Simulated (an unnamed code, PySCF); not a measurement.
Dimer: H2O (SMILES O) (first 3 atoms) with ClF (SMILES FCl); geometry from B3LYP-D3(BJ)/def2-TZVP, rigid monomers moved along the line of their centres of mass till O1···Cl5 is 2.82 Å.
(charge 0, multiplicity 1):
```xyz
5

O     -0.32912     0.46415     0.02711
H     -0.71489    -0.33334    -0.35451
H      0.54676     0.55023    -0.36768
F      0.44759    -0.58169     4.31980
Cl     0.14423    -0.17181     2.72950
```

Counterpoise-corrected where a basis set is named; no monomer relaxation. Rows marked so take none.

Frozen-core correlation. CBS: X⁻³ extrapolation of the correlation energy, Hartree–Fock from the larger set. Rows in 6-31G* carry no dispersion term and start afresh at each structure (6-31G* with six Cartesian d functions).

Codes used: unnamed code (Gaussian basis) for Hartree–Fock, density functionals and correlated methods; PySCF for 6-31G* rows, the dispersion terms.

```json
[
 {"level": "PBE/def2-TZVPPD", "interaction energy (kJ/mol)": "-24.2"},
 {"level": "r2SCAN/def2-TZVPPD", "interaction energy (kJ/mol)": "-25.6"},
 {"level": "r2SCAN-D4/def2-TZVPPD", "interaction energy (kJ/mol)": "-26.2"},
 {"level": "B3LYP-D3(BJ)/def2-TZVPPD", "interaction energy (kJ/mol)": "-22.9"},
 {"level": "PBE0-D3(BJ)/def2-TZVPPD", "interaction energy (kJ/mol)": "-22.7"},
 {"level": "PBE0-D4/def2-TZVPPD", "interaction energy (kJ/mol)": "-22.6"},
 {"level": "M06-2X/6-31G* (no counterpoise)", "interaction energy (kJ/mol)": "-30.3"},
 {"level": "wB97X-V/def2-TZVPPD", "interaction energy (kJ/mol)": "…"},
 {"level": "MP2/CBS(aug-cc-pV(T+d)Z, aug-cc-pV(Q+d)Z) + ΔCCSD(T)/aug-cc-pV(T+d)Z", "interaction energy (kJ/mol)": "…"}
]
```

Question: Complete the blanks.

Answer: 
- wB97X-V/def2-TZVPPD, interaction energy (kJ/mol): -20.7
- MP2/CBS(aug-cc-pV(T+d)Z, aug-cc-pV(Q+d)Z) + ΔCCSD(T)/aug-cc-pV(T+d)Z, interaction energy (kJ/mol): -19.7

The unnamed code is a first-principles code.
